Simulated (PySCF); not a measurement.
CHF3O.
Atom-mapped SMILES: `[OH:1][C:2]([F:3])([F:4])[F:5]`

Geometry (PBE0-D3(BJ)/def2-SVP, Å), atoms numbered from 1 in this order:
```xyz
6
CHF3O angstrom
O      0.767    0.211   -0.760
C     -0.256   -0.151    0.022
F     -0.836    0.899    0.611
F     -1.155   -0.768   -0.719
F      0.126   -0.976    1.003
H      1.416    0.689   -0.227
```

The calculation used delta-SCF UKS SCAN, pcX-2 on the ionised atom, pcseg-1 elsewhere, spin-free X2C (PySCF). These are vertical core ionisation energies against the vacuum level, from separate self-consistent calculations with and without the core hole.

One binding energy is withheld.

```json
{"atom(s)": "C2", "bonded to": "3 F and O", "level": "C 1s", "binding energy (eV)": "?"}
{"atom(s)": "O1", "bonded to": "C and H", "level": "O 1s", "binding energy (eV)": "541.33"}
{"atom(s)": "F3/F4/F5", "bonded to": "C", "level": "F 1s", "binding energy (eV)": "694.55"}
```

(1) What is the C 1s binding energy of C2?

(2) What is the longest wavelength that can ionise C 1s of C2 vertically?

Results:

(1) 300.41 eV (CF3 carbon).

(2) λ = hc/E = 12398.42 eV Å / 300.41 eV = 41.272 Å.

Topologically equivalent atoms share the value of their first member; where this conformer doesn't relate them by symmetry, their own values could differ. Isolated species at its PBE0-D3(BJ)/def2-SVP geometry, gas phase.

Cost: the PySCF run behind this (6 atoms in its input) took 15 s on one thread of Arm Neoverse N1, with a peak memory of 0.42 GiB. The host was shared with other jobs.
